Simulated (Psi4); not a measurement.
# C2H6B− (SMILES [BH3-]C=C): CCSD/cc-pVDZ

Aim: the vertical ionisation energy of C2H6B− at CCSD/cc-pVDZ, from 2 runs. Input form: a Python script.

Program for the calculation: Psi4 1.11.

3 further runs of the same task are left out: 3 set aside as unsound or not needed.

### 1 The structure to begin with

The species is C2H6B− (9 atoms), meant as a singlet with charge -1. As SMILES, `[BH3-]C=C`. The coordinates come from a GFN2-xTB relaxation.

Bond lengths: B1–C2 1.621 Å, C2–C3 1.325 Å, B1–H4 1.227 Å, B1–H5 1.230 Å, B1–H6 1.227 Å, C2–H7 1.098 Å, C3–H8 1.083 Å, C3–H9 1.094 Å. Some angles: B1–C2–C3 127.4°, B1–C2–H7 117.5°, C3–C2–H7 115.1°, C2–B1–H4 109.9°, C2–B1–H5 110.3°, C2–B1–H6 110.0°, C2–C3–H8 121.3°, C2–C3–H9 124.5°, H4–B1–H5 108.9°, H4–B1–H6 108.8°.

### 2 The energy at CCSD/cc-pVDZ

Contents of run.py:

```python
import psi4

psi4.set_memory('1600 MB')
psi4.set_num_threads(1)
psi4.core.set_output_file('c2h6b.out', False)

mol = psi4.geometry("""
-1 1
B     -0.629450     0.770260    -0.695580
C      0.561290    -0.121590    -0.051130
C      0.475920    -0.957440     0.973350
H     -1.515350     0.037540    -1.123250
H     -0.196360     1.453510    -1.621580
H     -1.107230     1.511780     0.156690
H      1.558120    -0.038670    -0.502980
H     -0.460650    -1.116340     1.494340
H      1.313720    -1.539040     1.370140
symmetry c1
""")

psi4.set_options({
    'basis': 'cc-pVDZ',
    'puream': True,
    'e_convergence': 1e-09,
    'd_convergence': 1e-08,
    'scf_type': 'pk',
    'num_frozen_docc': 3,
})

result, w = psi4.energy('ccsd', molecule=mol, return_wfn=True)
print(f'total energy {result:.8f} hartree = {result * 27.211386:.5f} eV')
```

Command:

```console
$ python run.py
```

c2h6b.out:

```text
[...]
  Running in c1 symmetry.
[...]
  Nuclear repulsion =   62.573911424317970
[...]
  Multiplicity = 1
[...]
  Nalpha       = 12
  Nbeta        = 12
[...]
    Number of basis functions: 72
[...]
   @RHF iter   1:  -103.72491913093475   -8.33622e-01   6.09705e-03 ADIIS/DIIS
[...]
   @RHF iter  11:  -103.86952086212781   -2.47269e-11   9.60903e-09 DIIS
[...]
    Orbital Energies [Eh]
    ---------------------
    Doubly Occupied:
       1A    -11.022963     2A    -11.014220     3A     -7.302885
       4A     -0.823380     5A     -0.581753     6A     -0.463406
       7A     -0.406989     8A     -0.336902     9A     -0.230295
      10A     -0.212949    11A     -0.191344    12A     -0.142159
[...]
  @RHF Final Energy:  -103.86952086212781
   => Energetics <=
    Nuclear Repulsion Energy =             62.5739114243179699
    One-Electron Energy =                -267.4283755977454575
    Two-Electron Energy =                 100.9849433112996735
    Total Energy =                       -103.8695208621278141
[...]
 Multipole Moments:
 ------------------------------------------------------------------------------------
     Multipole            Electronic (a.u.)      Nuclear  (a.u.)        Total (a.u.)
 ------------------------------------------------------------------------------------
 L = 1.  Multiply by 2.5417464519 to convert [e a0] to [Debye]
 Dipole X            :          1.5528067           -0.3628823            1.1899244
 Dipole Y            :         -1.1758656            0.0278860           -1.1479796
 Dipole Z            :          0.8601706            0.0890295            0.9492001
 Magnitude           :                                                    1.9065042
[...]
      * MP2 total energy                      = -104.261545351349596
[...]
      * CCSD total energy                     = -104.307993106455086
```

Standard output:

```text
total energy -104.30799311 hartree = -2838.36506 eV
```

It took 12 s on 1 thread of Intel Xeon Platinum 8259CL at 2.50GHz (Skylake/Cascade Lake), shared host; peak memory 0.42 GiB.

### 3 Doublet neutral C2H6B

Contents of calc.py:

```python
import psi4

psi4.set_memory(1600000000)
psi4.set_num_threads(1)
psi4.core.set_output_file('psi4.out', False)

geom = psi4.geometry("""
0 2
B
C 1 1.621288
C 2 1.32495 1 127.37671
H 1 1.226621 2 109.90299 3 -61.15809
H 1 1.229583 4 108.88958 2 120.87627
H 1 1.226576 4 108.78747 5 118.60259
H 2 1.097595 3 115.11844 1 -179.8455
H 3 1.08344 2 121.33473 7 179.99551
H 3 1.094354 8 114.17279 2 179.92921
symmetry c1
no_reorient
no_com
""")

psi4.set_options({
    'basis': 'cc-pVDZ',
    'reference': 'uhf',
    'puream': True,
    'e_convergence': 1e-09,
    'd_convergence': 1e-08,
    'scf_type': 'pk',
    'num_frozen_docc': 3,
    'maxiter': 200,
})

e = psi4.energy("ccsd")
print(f'total energy {e:.8f} hartree = {e * 27.211386:.5f} eV')
```

Command:

```console
$ python calc.py
```

psi4.out:

```text
[...]
  Running in c1 symmetry.
[...]
  Nuclear repulsion =   62.573907730658220
[...]
  Multiplicity = 2
[...]
  Nalpha       = 12
  Nbeta        = 11
[...]
    Number of basis functions: 72
[...]
   @UHF iter   1:  -103.68559243327690   -7.94296e-01   4.13203e-03 DIIS/ADIIS
[...]
   @UHF iter  20:  -103.77219337547528   -5.15854e-12   7.11915e-09 DIIS
[...]
   @S^2 Observed:                7.635896127E-01
[...]
    Orbital Energies [Eh]
    ---------------------
    Alpha Occupied:
       1A    -11.334110     2A    -11.314620     3A     -7.512718
       4A     -1.148570     5A     -0.859046     6A     -0.723573
       7A     -0.682293     8A     -0.601466     9A     -0.525152
      10A     -0.460382    11A     -0.411909    12A     -0.397607
    Alpha Virtual:
      13A      0.087424    14A      0.160030    15A      0.195362
      16A      0.228637    17A      0.282396    18A      0.306725
      19A      0.316797    20A      0.317931    21A      0.401747
      22A      0.460048    23A      0.516356    24A      0.556430
      25A      0.590115    26A      0.609530    27A      0.640087
[...]
  @UHF Final Energy:  -103.77219337547528
   => Energetics <=
    Nuclear Repulsion Energy =             62.5739077306582203
    One-Electron Energy =                -261.4475488730174675
    Two-Electron Energy =                  95.1014477668839646
    Total Energy =                       -103.7721933754752826
  UHF NO Occupations:
  HONO-2 :   10  A 1.9984140
  HONO-1 :   11  A 1.9960443
[...]
 Multipole Moments:
 ------------------------------------------------------------------------------------
     Multipole            Electronic (a.u.)      Nuclear  (a.u.)        Total (a.u.)
 ------------------------------------------------------------------------------------
 L = 1.  Multiply by 2.5417464519 to convert [e a0] to [Debye]
 Dipole X            :          0.0045093            0.0030159            0.0075252
 Dipole Y            :         -0.2827108           -0.2821912           -0.5649020
 Dipole Z            :          2.5280413           -0.2464661            2.2815752
 Magnitude           :                                                    2.3504800
[...]
      * MP2 total energy                      = -104.118614462986216
[...]
      * CCSD total energy                     = -104.176579596457330
```

On the terminal:

```text
total energy -104.17657960 hartree = -2834.78912 eV
```

Run time: 35 s. Hardware: 1 thread of Intel Xeon Platinum 8259CL at 2.50GHz (Skylake/Cascade Lake), shared host; peak memory 0.43 GiB.

### 4 What came out

Level: CCSD/cc-pVDZ, 3 core orbitals frozen.

| quantity | value |
| --- | --- |
| singlet C2H6B−: total energy | -104.30799 Eh |
| singlet C2H6B−: HOMO energy (Hartree–Fock orbitals) | -3.87 eV |
| singlet C2H6B−: LUMO energy (Hartree–Fock orbitals) | 9.93 eV |
| singlet C2H6B−: HOMO–LUMO gap (to an unbound level, set by the basis) | 13.80 eV |
| singlet C2H6B−: correlation energy (3 core orbitals frozen) | -438.5 mEh |
| singlet C2H6B−: T1 diagnostic | 0.011 |
| doublet neutral C2H6B: total energy | -104.17658 Eh |
| doublet neutral C2H6B: HOMO energy (Hartree–Fock orbitals) (highest over α and β) | -10.60 eV |
| doublet neutral C2H6B: LUMO energy (Hartree–Fock orbitals) (lowest over α and β) | -1.46 eV |
| doublet neutral C2H6B: correlation energy (3 core orbitals frozen) | -404.4 mEh |
| doublet neutral C2H6B: ⟨S²⟩ of the reference determinant | 0.764 |
| doublet neutral C2H6B: T1 diagnostic | 0.081 |
| vertical detachment energy (to the doublet neutral) | 3.576 eV |

In words: Removing an electron at fixed nuclei costs 3.58 eV (82 kcal/mol). The T1 diagnostic (doublet neutral C2H6B) of 0.081 is above the customary mark for such species, so a single reference may not serve.
